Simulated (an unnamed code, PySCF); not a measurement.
## CH3NO (SMILES NC=O): values from several kinds of calculation

**Molecular properties.** Highest occupied level: -9.38 eV (M06-2X/def2-TZVPD, PySCF) [1]. Highest occupied level: -6.04 eV (PBE/def2-TZVPD, PySCF) [1]. Highest occupied level: -7.66 eV (PBE0/def2-TZVPD, PySCF) [2]. Orbital gap: 9.65 eV (M06-2X/def2-TZVPD, PySCF) [1]. Orbital gap: 5.26 eV (PBE/def2-TZVPD, PySCF) [1]. Orbital gap: 7.81 eV (PBE0/def2-TZVPD, PySCF) [2]. Atomisation energy: 568.5 kcal/mol (CCSD(T)/CBS(cc-pVQZ,cc-pV5Z) + [CCSDT(Q) - CCSD(T)]/cc-pVDZ + core + X2C, the unnamed code) [3]. Atomisation energy De: 567.2 kcal/mol (RI-MP2/CBS(aug-cc-pVTZ,aug-cc-pVQZ)+[CCSD(T)-MP2]/aug-cc-pVTZ, the unnamed code) [4].

[1] gas phase, geometry B3LYP-D3(BJ)/def2-TZVP. [2] gas phase, geometry PBE0-D3(BJ)/def2-TZVP. [3] electronic, to ground-state atoms. No spin-orbit coupling. [4] geometry B3LYP-D3(BJ)/def2-TZVP (unnamed code). Frozen core, no spin-orbit coupling.

Each value carries the errors of the level beside it; levels differ from row to row.
